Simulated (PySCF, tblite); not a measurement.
# C₄H₁₀O: protonation, NMR shifts

Wanted: protonation, NMR shifts for C₄H₁₀O (`COC(C)C`).

Programs: tblite 0.8.0 and PySCF 2.14.0, with routines of our own; each step states its level. All values are computed. Atoms count from 0.

### Step 1. The system as given

15 atoms, charge 0, multiplicity 1; geometry from: start built from the parent or by distance geometry.

### Step 2. Relaxing the molecule with GFN2-xTB

The job: settings as JSON, then the geometry in Å.

```
{"job": {"kind": "relax", "xc": "GFN2-xTB", "basis": "xTB"}, "charge": 0, "multiplicity": 1}
C      2.084600    -0.064400    -0.470900
O      0.762800    -0.324300    -0.631900
C     -0.174600    -0.014400     0.244400
C     -1.089000    -1.021700     0.791800
C     -1.114200     0.965700    -0.470200
H      2.602000    -0.472500    -1.365600
H      2.577400    -0.333500     0.451800
H      2.217200     1.058000    -0.531800
H      0.261300     0.534200     1.106300
H     -1.945400    -1.232500     0.122400
H     -1.564100    -0.643200     1.736500
H     -0.655000    -2.009200     1.068800
H     -0.627200     1.296400    -1.425300
H     -2.034700     0.443400    -0.847500
H     -1.310000     1.833800     0.177300
```

Launch:

```sh
$ OMP_NUM_THREADS=1 python redox_run.py task.json out
```

The driver reads the jobs from task.json and runs them one after another.

Output:

```text
step      E/eV     max force
  0    -481.21723    4.388
  1    -481.74111    1.500
  2    -481.82950    0.933
  3    -481.89283    0.640
  4    -481.95059    0.542
  5    -481.98660    0.586
  6    -482.00715    0.574
  7    -482.02185    0.432
  8    -482.04079    0.458
  9    -482.06041    0.450
 10    -482.07432    0.280
 11    -482.08187    0.210
 12    -482.08863    0.246
 13    -482.09602    0.282
 14    -482.10300    0.230
 15    -482.10795    0.149
 16    -482.11085    0.130
 17    -482.11311    0.119
 18    -482.11575    0.136
 19    -482.11862    0.149
 20    -482.12117    0.171
 21    -482.12338    0.137
 22    -482.12587    0.145
 23    -482.12904    0.147
 24    -482.13273    0.167
 25    -482.13642    0.204
 26    -482.13982    0.178
 27    -482.14311    0.137
 28    -482.14696    0.152
 29    -482.15226    0.208
 30    -482.15981    0.286
 31    -482.16931    0.334
 32    -482.17928    0.319
 33    -482.17348    0.646
 34    -482.19373    0.268
 35    -482.19830    0.132
 36    -482.20170    0.112
 37    -482.20492    0.116
 38    -482.20623    0.103
 39    -482.20879    0.081
 40    -482.20980    0.069
 41    -482.21055    0.060
 42    -482.21108    0.050
 43    -482.21164    0.056
 44    -482.21207    0.055
 45    -482.21239    0.050
 46    -482.21270    0.042
 47    -482.21314    0.062
 48    -482.21375    0.074
 49    -482.21448    0.073
 50    -482.21519    0.074
 51    -482.21582    0.068
 52    -482.21664    0.082
 53    -482.21776    0.090
 54    -482.21913    0.087
 55    -482.22055    0.090
 56    -482.22209    0.103
 57    -482.22369    0.096
 58    -482.22502    0.102
 59    -482.22577    0.111
 60    -482.22653    0.082
 61    -482.22702    0.048
 62    -482.22755    0.043
 63    -482.22784    0.038
 64    -482.22826    0.040
 65    -482.22854    0.045
 66    -482.22884    0.041
 67    -482.22920    0.045
 68    -482.22955    0.051
 69    -482.22988    0.053
 70    -482.23018    0.048
 71    -482.23042    0.041
 72    -482.23066    0.028
 73    -482.23088    0.033
 74    -482.23108    0.034
 75    -482.23129    0.036
 76    -482.23156    0.035
 77    -482.23186    0.039
 78    -482.23215    0.042
 79    -482.23243    0.037
 80    -482.23272    0.046
 81    -482.23305    0.042
 82    -482.23339    0.058
 83    -482.23382    0.044
 84    -482.23416    0.048
 85    -482.23457    0.051
 86    -482.23487    0.048
 87    -482.23533    0.052
 88    -482.23541    0.090
 89    -482.23605    0.055
 90    -482.23639    0.057
 91    -482.23695    0.032
 92    -482.23706    0.034
 93    -482.23721    0.023
 94    -482.23729    0.021
 95    -482.23737    0.021
 96    -482.23742    0.019
 97    -482.23747    0.018
 98    -482.23752    0.017
 99    -482.23761    0.017
100    -482.23770    0.014
101    -482.23775    0.011
102    -482.23776    0.010
```

Along the way: (not every step is listed)

| step | energy from step 0 (eV) | largest force (eV/Å) |
| --- | --- | --- |
| 0 | 0.0000 | 4.3882 |
| 1 | -0.5239 | 1.5003 |
| 2 | -0.6123 | 0.9331 |
| 3 | -0.6756 | 0.6405 |
| 4 | -0.7334 | 0.5419 |
| 5 | -0.7694 | 0.5856 |
| 6 | -0.7899 | 0.5740 |
| 7 | -0.8046 | 0.4322 |
| 8 | -0.8236 | 0.4577 |
| 16 | -0.8936 | 0.1300 |
| 24 | -0.9155 | 0.1668 |
| 32 | -0.9621 | 0.3193 |
| 40 | -0.9926 | 0.0687 |
| 48 | -0.9965 | 0.0735 |
| 56 | -1.0049 | 0.1030 |
| 64 | -1.0110 | 0.0404 |
| 72 | -1.0134 | 0.0281 |
| 80 | -1.0155 | 0.0459 |
| 88 | -1.0182 | 0.0896 |
| 96 | -1.0202 | 0.0194 |
| 97 | -1.0202 | 0.0175 |
| 98 | -1.0203 | 0.0173 |
| 99 | -1.0204 | 0.0169 |
| 100 | -1.0205 | 0.0137 |
| 101 | -1.0205 | 0.0112 |
| 102 | -1.0205 | 0.0098 |

Distances of close pairs at the start and the end, largest changes first:

| bond | before (Å) | after (Å) | change (Å) |
| --- | --- | --- | --- |
| O1–C2 | 1.320 | 1.418 | +0.098 |
| C2–C3 | 1.466 | 1.525 | +0.059 |
| C0–O1 | 1.357 | 1.402 | +0.045 |
| C3–H10 | 1.123 | 1.086 | -0.037 |
| C4–H13 | 1.124 | 1.087 | -0.036 |
| C0–H7 | 1.132 | 1.096 | -0.036 |
| C4–H12 | 1.122 | 1.087 | -0.035 |
| C3–H11 | 1.114 | 1.086 | -0.027 |

The end geometry stands in the next job.

### Step 3. Vibrational analysis with GFN2-xTB

The job: settings as JSON, then the geometry in Å.

```
{"job": {"kind": "ir", "xc": "GFN2-xTB", "basis": "xTB"}, "charge": 0, "multiplicity": 1}
C      1.930561    -0.037172    -0.702364
O      0.749402    -0.737981    -0.421159
C     -0.187546    -0.041592     0.384415
C     -1.188763    -1.079169     0.882492
C     -0.898946     1.077030    -0.381854
H      2.593593    -0.743965    -1.198477
H      2.408701     0.322919     0.218172
H      1.759097     0.816910    -1.367558
H      0.343270     0.396382     1.248666
H     -1.733878    -1.495152     0.039938
H     -1.889502    -0.623430     1.576285
H     -0.662158    -1.886265     1.383765
H     -0.206976     1.871801    -0.649267
H     -1.338689     0.675159    -1.291670
H     -1.686993     1.500503     0.234793
```

Output:

```text
mode    cm-1     km/mol
  1      76.6      4.29
  2     165.7      0.09
  3     187.3      1.28
  4     225.8      2.49
  5     286.2      3.42
  6     352.0      0.61
  7     443.2      6.10
  8     495.8      0.13
  9     845.0      8.62
 10     935.7      2.25
 11     943.9      9.15
 12     969.1      0.88
 13    1086.2     40.91
 14    1117.3     32.30
 15    1133.5      0.16
 16    1141.0     37.57
 17    1172.1     53.98
 18    1204.3     29.44
 19    1319.2     15.33
 20    1331.4     28.77
 21    1391.8     10.63
 22    1404.3      9.11
 23    1408.9      0.29
 24    1472.6      2.25
 25    1474.7      3.16
 26    1485.1      2.45
 27    1492.3      0.58
 28    1497.1      3.40
 29    1502.5      3.48
 30    2810.4     84.89
 31    2890.4     64.06
 32    2919.8     52.36
 33    3021.2     21.75
 34    3036.8     27.86
 35    3041.6     13.89
 36    3043.7     13.15
 37    3048.0     51.25
 38    3051.0     38.32
 39    3054.5     28.57
ZPE 349.776  H(298)-E 370.705  G(298)-E 271.200 kJ/mol  S 333.74 J/(mol K)
```

Which atoms move in the most intense modes:

| cm⁻¹ | km/mol | atoms |
| --- | --- | --- |
| 1086 | 40.9 | O1 36 %, C0 28 %, H5 12 % |
| 1141 | 37.6 | C2 27 %, H8 13 %, H13 11 %, C4 11 % |
| 1172 | 54.0 | C2 33 % |
| 2810 | 84.9 | H8 93 % |
| 2890 | 64.1 | H6 75 %, H7 17 % |
| 2920 | 52.4 | H7 77 %, H6 18 % |
| 3048 | 51.2 | H14 48 %, H10 39 % |
| 3051 | 38.3 | H9 46 %, H11 38 % |

### Step 4. Geometry optimisation at PBE0-D3(BJ)/def2-SVP

Settings changed since step 3:

```diff
@@ -1,2 +1,2 @@
-{"job": {"kind": "ir", "xc": "GFN2-xTB", "basis": "xTB"}, "charge": 0, "multiplicity": 1}
+{"job": {"xc": "PBE0", "basis": "def2-SVP", "d3": "d3bj", "grid": 1, "kind": "geom"}, "charge": 0, "multiplicity": 1}
 C      1.930561    -0.037172    -0.702364
```

Output:

```text
step   0  E = -233.21625068  max force = 0.013830
step   1  E = -233.21766666  max force = 0.002472
step   2  E = -233.21770602  max force = 0.000332
step   3  E = -233.21771327  max force = 0.000601
step   4  E = -233.21771275  max force = 0.000663
step   5  E = -233.21771906  max force = 0.000250
optimisation converged
```

Run time: 25 s. Hardware: 1 thread of Arm Neoverse V2, shared host; peak memory 0.49 GiB.

The steps of the relaxation:

| step | energy from step 0 (eV) | largest force component (eV/Å) |
| --- | --- | --- |
| 0 | 0.0000 | 0.7112 |
| 1 | -0.0385 | 0.1271 |
| 2 | -0.0396 | 0.0171 |
| 3 | -0.0398 | 0.0309 |
| 4 | -0.0398 | 0.0341 |
| 5 | -0.0400 | 0.0129 |

Distances of close pairs at the start and the end, largest changes first:

| bond | before (Å) | after (Å) | change (Å) |
| --- | --- | --- | --- |
| C3–H9 | 1.086 | 1.101 | +0.014 |
| C4–H14 | 1.087 | 1.100 | +0.014 |
| C4–H13 | 1.087 | 1.101 | +0.014 |
| C3–H10 | 1.086 | 1.100 | +0.013 |
| C3–H11 | 1.086 | 1.099 | +0.013 |
| C4–H12 | 1.087 | 1.100 | +0.013 |
| C0–H7 | 1.096 | 1.107 | +0.011 |
| C0–H6 | 1.098 | 1.109 | +0.011 |

The next job starts from the end point, and lists it.

| at the end point | value |
| --- | --- |
| point group (found at 0.08 Å tolerance) | C1 |
| rotational constants (GHz, main isotopes) | 7.621, 3.826, 2.838 |
| dipole moment (D) | 1.18 |

### Step 5. Harmonic vibrations (C4H10O): PBE0-D3(BJ)/def2-SVP

The job: settings as JSON, then the geometry in Å.

```
{"job": {"xc": "PBE0", "basis": "def2-SVP", "d3": "d3bj", "grid": 2, "kind": "hessian"}, "charge": 0, "multiplicity": 1}
C      1.937419     0.167433    -0.609561
O      0.812110    -0.633693    -0.442227
C     -0.207736    -0.082240     0.360698
C     -1.104345    -1.232087     0.773936
C     -0.976847     1.012597    -0.366351
H      2.685299    -0.418138    -1.162852
H      2.379371     0.467660     0.362079
H      1.733925     1.090367    -1.186119
H      0.254447     0.356365     1.271580
H     -1.552122    -1.697619    -0.117417
H     -1.914437    -0.885955     1.432094
H     -0.521052    -1.999295     1.302431
H     -0.318531     1.836845    -0.678101
H     -1.461492     0.601826    -1.265625
H     -1.754584     1.439500     0.284264
```

Output:

```text
coarse grid: 11632 points
cycle   1  E = -233.1103912785  dE =  3.083e-01  |g| = 5.563e-01  |ddm| = 3.572e+00
cycle   2  E = -233.0589094095  dE =  5.148e-02  |g| = 7.674e-01  |ddm| = 1.448e+00
cycle   3  E = -233.1760011583  dE = -1.171e-01  |g| = 7.790e-02  |ddm| = 9.160e-01
cycle   4  E = -233.1770790585  dE = -1.078e-03  |g| = 2.842e-02  |ddm| = 8.096e-02
cycle   5  E = -233.1772710436  dE = -1.920e-04  |g| = 3.500e-03  |ddm| = 2.807e-02
cycle   6  E = -233.1772735146  dE = -2.471e-06  |g| = 1.087e-03  |ddm| = 4.194e-03
final grid: 109760 points
cycle   7  E = -233.2177116511  dE = -2.264e-05  |g| = 1.055e-02  |ddm| = 2.539e-02
cycle   8  E = -233.2176941765  dE =  1.747e-05  |g| = 1.427e-02  |ddm| = 1.973e-02
cycle   9  E = -233.2177359264  dE = -4.175e-05  |g| = 1.206e-03  |ddm| = 1.156e-02
cycle  10  E = -233.2177362595  dE = -3.331e-07  |g| = 1.181e-04  |ddm| = 1.456e-03
cycle  11  E = -233.2177362621  dE = -2.541e-09  |g| = 4.433e-05  |ddm| = 1.556e-04
cycle  12  E = -233.2177362625  dE = -4.268e-10  |g| = 1.477e-05  |ddm| = 5.239e-05
cycle  13  E = -233.2177362626  dE = -5.110e-11  |g| = 1.130e-06  |ddm| = 1.474e-05
converged SCF energy = -233.2177362626

mode    cm-1
  1      75.8
  2     197.4
  3     214.7
  4     249.9
  5     303.3
  6     360.8
  7     453.2
  8     507.7
  9     829.8
 10     919.4
 11     935.4
 12     950.6
 13    1140.0
 14    1152.8
 15    1175.7
 16    1179.2
 17    1221.1
 18    1248.5
 19    1347.7
 20    1369.3
 21    1394.9
 22    1402.8
 23    1449.2
 24    1453.2
 25    1455.9
 26    1461.0
 27    1472.4
 28    1481.9
 29    1494.5
 30    2974.8
 31    2990.1
 32    3055.5
 33    3060.6
 34    3064.3
 35    3152.2
 36    3158.5
 37    3159.1
 38    3164.0
 39    3172.7
ZPE 357.983  H(298)-E 378.423  G(298)-E 280.118 kJ/mol  S 329.72 J/(mol K)
```

Wall time 4.2 min (1 thread of Arm Neoverse V2, shared host); peak memory 1.7 GiB.

Zero-point energy 357.98 kJ/mol (xTB gave 349.78).

### Step 6. Single point (C4H10O): wB97X-D3(BJ)/def2-TZVP

Geometry: PBE0-D3(BJ)/def2-SVP.

Settings changed since step 5:

```diff
@@ -1,2 +1,2 @@
-{"job": {"xc": "PBE0", "basis": "def2-SVP", "d3": "d3bj", "grid": 2, "kind": "hessian"}, "charge": 0, "multiplicity": 1}
+{"job": {"kind": "sp", "xc": "wB97X", "basis": "def2-TZVP", "d3": "d3bj", "grid": 2}, "charge": 0, "multiplicity": 1}
 C      1.937419     0.167433    -0.609561
```

Output:

```text
coarse grid: 11632 points
cycle   1  E = -233.8039963298  dE =  5.442e-01  |g| = 5.699e-01  |ddm| = 2.493e+00
cycle   2  E = -233.8064715780  dE = -2.475e-03  |g| = 6.075e-01  |ddm| = 7.229e-01
cycle   3  E = -233.8663782718  dE = -5.991e-02  |g| = 4.593e-02  |ddm| = 3.774e-01
cycle   4  E = -233.8667841237  dE = -4.059e-04  |g| = 1.826e-02  |ddm| = 4.375e-02
cycle   5  E = -233.8668607522  dE = -7.663e-05  |g| = 3.819e-03  |ddm| = 1.765e-02
cycle   6  E = -233.8668644613  dE = -3.709e-06  |g| = 4.474e-04  |ddm| = 4.474e-03
final grid: 109760 points
cycle   7  E = -233.8568660075  dE = -5.273e-05  |g| = 5.748e-03  |ddm| = 3.582e-02
cycle   8  E = -233.8568659953  dE =  1.217e-08  |g| = 5.922e-03  |ddm| = 6.139e-03
cycle   9  E = -233.8568715212  dE = -5.526e-06  |g| = 4.409e-04  |ddm| = 3.025e-03
cycle  10  E = -233.8568715565  dE = -3.531e-08  |g| = 1.894e-04  |ddm| = 5.189e-04
cycle  11  E = -233.8568715654  dE = -8.899e-09  |g| = 2.141e-05  |ddm| = 2.146e-04
converged SCF energy = -233.8568715654
```

Wall time 10 s (1 thread of Arm Neoverse V2, shared host); peak memory 0.73 GiB.

### Step 7. Optimising the geometry with GFN2-xTB

This step treats C₄H₁₁O+, `C[OH+]C(C)C`.

The job: settings as JSON, then the geometry in Å.

```
{"job": {"kind": "relax", "xc": "GFN2-xTB", "basis": "xTB"}, "charge": 1, "multiplicity": 1}
C      1.953700     0.161300    -0.614800
O      0.801400    -0.625000    -0.465200
C     -0.190300    -0.089900     0.363900
C     -1.106800    -1.217500     0.753300
C     -0.980100     1.008800    -0.355000
H      2.674300    -0.419900    -1.171600
H      2.379800     0.473500     0.351100
H      1.745400     1.099400    -1.181100
H      0.263500     0.349500     1.270400
H     -1.561500    -1.700300    -0.112100
H     -1.921400    -0.889900     1.425200
H     -0.529500    -2.006000     1.302300
H     -0.329700     1.839200    -0.661500
H     -1.454100     0.599900    -1.274500
H     -1.762100     1.456400     0.284800
H      0.735100    -1.496700    -0.897700
```

Output:

```text
step      E/eV     max force
  0    -483.22481    2.736
  1    -483.38918    1.117
  2    -483.43253    0.510
  3    -483.44543    0.392
  4    -483.45956    0.339
  5    -483.47096    0.336
  6    -483.48364    0.364
  7    -483.49964    0.510
  8    -483.52343    0.721
  9    -483.54712    0.653
 10    -483.59276    0.547
 11    -483.62213    0.513
 12    -483.65021    0.725
 13    -483.67141    0.595
 14    -483.69331    0.459
 15    -483.71610    0.327
 16    -483.72227    0.206
 17    -483.73123    0.167
 18    -483.73493    0.220
 19    -483.73923    0.164
 20    -483.74291    0.217
 21    -483.74727    0.170
 22    -483.75173    0.193
 23    -483.75533    0.173
 24    -483.75776    0.125
 25    -483.75934    0.092
 26    -483.76041    0.074
 27    -483.76104    0.063
 28    -483.76143    0.065
 29    -483.76183    0.052
 30    -483.76233    0.079
 31    -483.76294    0.090
 32    -483.76362    0.077
 33    -483.76436    0.082
 34    -483.76520    0.089
 35    -483.76597    0.087
 36    -483.76645    0.052
 37    -483.76668    0.035
 38    -483.76686    0.036
 39    -483.76704    0.054
 40    -483.76722    0.050
 41    -483.76735    0.034
 42    -483.76745    0.024
 43    -483.76755    0.036
 44    -483.76768    0.053
 45    -483.76781    0.053
 46    -483.76793    0.039
 47    -483.76802    0.024
 48    -483.76810    0.026
 49    -483.76818    0.036
 50    -483.76827    0.036
 51    -483.76835    0.027
 52    -483.76842    0.016
 53    -483.76847    0.021
 54    -483.76852    0.029
 55    -483.76858    0.031
 56    -483.76864    0.023
 57    -483.76869    0.013
 58    -483.76872    0.012
 59    -483.76874    0.013
 60    -483.76876    0.010
 61    -483.76878    0.008
```

Along the way: (not every step is listed)

| step | energy from step 0 (eV) | largest force (eV/Å) |
| --- | --- | --- |
| 0 | 0.0000 | 2.7364 |
| 1 | -0.1644 | 1.1171 |
| 2 | -0.2077 | 0.5100 |
| 3 | -0.2206 | 0.3917 |
| 4 | -0.2348 | 0.3388 |
| 5 | -0.2462 | 0.3361 |
| 6 | -0.2588 | 0.3638 |
| 7 | -0.2748 | 0.5098 |
| 8 | -0.2986 | 0.7210 |
| 12 | -0.4254 | 0.7249 |
| 16 | -0.4975 | 0.2064 |
| 20 | -0.5181 | 0.2167 |
| 24 | -0.5330 | 0.1253 |
| 28 | -0.5366 | 0.0655 |
| 32 | -0.5388 | 0.0772 |
| 36 | -0.5416 | 0.0517 |
| 40 | -0.5424 | 0.0500 |
| 44 | -0.5429 | 0.0529 |
| 48 | -0.5433 | 0.0265 |
| 52 | -0.5436 | 0.0157 |
| 56 | -0.5438 | 0.0227 |
| 57 | -0.5439 | 0.0130 |
| 58 | -0.5439 | 0.0123 |
| 59 | -0.5439 | 0.0129 |
| 60 | -0.5439 | 0.0103 |
| 61 | -0.5440 | 0.0082 |

Close pairs (by a distance rule), those that changed most:

| bond | before (Å) | after (Å) | change (Å) |
| --- | --- | --- | --- |
| O1–C2 | 1.399 | 1.501 | +0.102 |
| C0–O1 | 1.403 | 1.446 | +0.043 |
| C3–H11 | 1.121 | 1.087 | -0.034 |
| C0–H7 | 1.115 | 1.089 | -0.026 |
| C4–H13 | 1.112 | 1.089 | -0.024 |
| C2–C4 | 1.532 | 1.512 | -0.020 |
| C3–H10 | 1.106 | 1.086 | -0.020 |
| C4–H14 | 1.105 | 1.087 | -0.018 |

The next job starts from the end point, and lists it.

[end of part 1 of 3]
